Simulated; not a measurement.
The input, for the program:

```yaml
crystal:
  periodic: [false, false, false]
  atoms:
    - {symbol: Li, position_ang: [0.000000, 0.000000, 0.000000]}
    - {symbol: Be, position_ang: [0.000000, 0.000000, 7.007000]}
basis:
  gaussian: {orbitals: cc-pVDZ, fitting: {mean_field: def2-universal-jkfit}}
total_charge: 1
magnetization: {spin_polarized: true, initial_magnetization: 0}
hamiltonian: {pseudopotentials: {relativity: none}}
correlation: {method: ccsdt_q, electrons: all}
scf: {lower_state_search: full}
output: {forces: true}
```

```sh
$ dft run in.yaml --threads 1 --pin off --events-out ev --progress --plain --max-ram 2393MiB
```

Log:

```
102 factors; integrals over basis functions are off by at most 3.2e-1 eV
mean field evaluation 1: about -593.3974 eV, gradient 1.7e0 eV
mean field evaluation 2: about -593.4556 eV, gradient 4.3e-1 eV
mean field evaluation 4: about -593.4601 eV, gradient 1.1e-4 eV
mean field evaluation 8: about -593.4609 eV, gradient 3.7e-1 eV
mean field evaluation 16: about -593.4653 eV, gradient 6.6e-5 eV
mean field evaluation 32: about -593.3742 eV, gradient 8.7e-1 eV
mean field evaluation 64: about -593.4559 eV, gradient 8.0e-1 eV
mean field evaluation 96: about -590.7872 eV, gradient 9.0e-2 eV
mean field evaluation 128: about -590.8462 eV, gradient 9.1e-1 eV
mean field -593.46973256 eV, -21.8096104032 hartree, gradient 9.0e-8 eV, S^2 0.135546; 11 other end points of the search recorded, 0 dependent functions left out
determinant -593.46973256 eV, -21.8096104032 hartree, with singles and doubles -594.68833566 eV, -21.8543932414 hartree
determinant -590.78675364 eV, -21.7110127467 hartree, with no singles and doubles
determinant -589.98404824 eV, -21.6815138671 hartree, with singles and doubles -591.68038068 eV, -21.7438529344 hartree
determinant -593.46973256 eV, -21.8096104032 hartree, with singles and doubles -594.68630113 eV, -21.8543184737 hartree
determinant -593.46011836 eV, -21.8092570880 hartree, with singles and doubles -594.68497777 eV, -21.8542698410 hartree
determinant -593.46973256 eV, -21.8096104032 hartree, with singles and doubles -594.68427827 eV, -21.8542441348 hartree
determinant -593.46011836 eV, -21.8092570880 hartree, with singles and doubles -594.68430675 eV, -21.8542451814 hartree
reference -593.46011836 eV, -21.8092570880 hartree; 3, 3 occupied and 25, 25 virtual orbitals, 102 factors
second order -0.71711193 eV of doubles, -0.00000000 eV of singles
cycle   1  -0.97317794 eV  change   -2.6e-1 eV  update   7.4e-2
cycle   2  -1.20954384 eV  change   -2.4e-1 eV  update   4.0e-2
cycle   3  -1.22208769 eV  change   -1.3e-2 eV  update   5.2e-3
cycle   4  -1.22524674 eV  change   -3.2e-3 eV  update   1.0e-3
cycle   5  -1.22590325 eV  change   -6.6e-4 eV  update   5.7e-4
cycle   6  -1.22520708 eV  change    7.0e-4 eV  update   2.1e-4
cycle   7  -1.22513697 eV  change    7.0e-5 eV  update   9.1e-5
cycle   8  -1.22523481 eV  change   -9.8e-5 eV  update   4.0e-5
cycle   9  -1.22525167 eV  change   -1.7e-5 eV  update   1.1e-5
cycle  10  -1.22524032 eV  change    1.1e-5 eV  update   4.8e-6
cycle  11  -1.22524288 eV  change   -2.6e-6 eV  update   2.2e-6
cycle  12  -1.22524252 eV  change    3.5e-7 eV  update   1.0e-6
cycle  13  -1.22524239 eV  change    1.4e-7 eV  update   2.7e-7
perturbative correction -0.00005531 eV, -0.0000020325 hartree
the calculation of the forces begins
Total energy: -594.68541605 eV, -21.8542859477 hartree
Atom 0 at     0.000000     0.000000     0.000000 Å, force     0.000000     0.000000     0.010126 eV/Å
Atom 1 at     0.000000     0.000000     7.007000 Å, force    -0.000000    -0.000000    -0.010126 eV/Å
Dipole moment:     0.000000     0.000000    -3.893224 e Å
```

Forces (eV/Å):
```
Li   0.000  0.000  0.010
Be   0.000  0.000 -0.010
```

Ran on 1 thread of Arm Neoverse N1, shared host: 22 s wall, 0.31 GiB peak host memory.
